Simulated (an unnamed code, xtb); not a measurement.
Molecule: propene, C3H6 (charge 0, singlet). SMILES: C=CC

Atoms: C1, C2, H3, H4, H5, C6, H7, H8, H9. Bonds: C1-C2, C1-H3, C1-H4, C2-H5, C2-C6, C6-H7, C6-H8, C6-H9.

Optimised bond lengths (Å) and angles (degrees) at several levels: GFN1-xTB with xtb; SVWN5/def2-TZVP with the unnamed code; PBE/def2-TZVP with the unnamed code; r2SCAN/def2-TZVP with the unnamed code; B3LYP-D3(BJ)/def2-TZVP with the unnamed code.

| coordinate | GFN1-xTB | SVWN5/def2-TZVP | PBE/def2-TZVP | r2SCAN/def2-TZVP | B3LYP-D3(BJ)/def2-TZVP |
|---|---|---|---|---|---|
| C1-C2 | 1.323 | 1.326 | 1.336 | 1.329 | 1.327 |
| C1-H3 | 1.083 | 1.096 | 1.093 | 1.086 | 1.085 |
| C1-H4 | 1.082 | 1.093 | 1.091 | 1.084 | 1.082 |
| C2-H5 | 1.087 | 1.099 | 1.096 | 1.089 | 1.087 |
| C2-C6 | 1.498 | 1.477 | 1.497 | 1.492 | 1.496 |
| C6-H7 | 1.091 | 1.102 | 1.099 | 1.092 | 1.091 |
| C6-H8 | 1.092 | 1.104 | 1.102 | 1.095 | 1.094 |
| C2-C1-H3 | 122.3 | 121.0 | 121.4 | 121.3 | 121.5 |
| C2-C1-H4 | 121.9 | 121.8 | 121.7 | 121.6 | 121.7 |
| H3-C1-H4 | 115.8 | 117.2 | 116.9 | 117.1 | 116.8 |
| C1-C2-H5 | 120.6 | 118.7 | 118.7 | 118.8 | 118.8 |
| C1-C2-C6 | 124.2 | 124.9 | 125.3 | 125.1 | 125.2 |
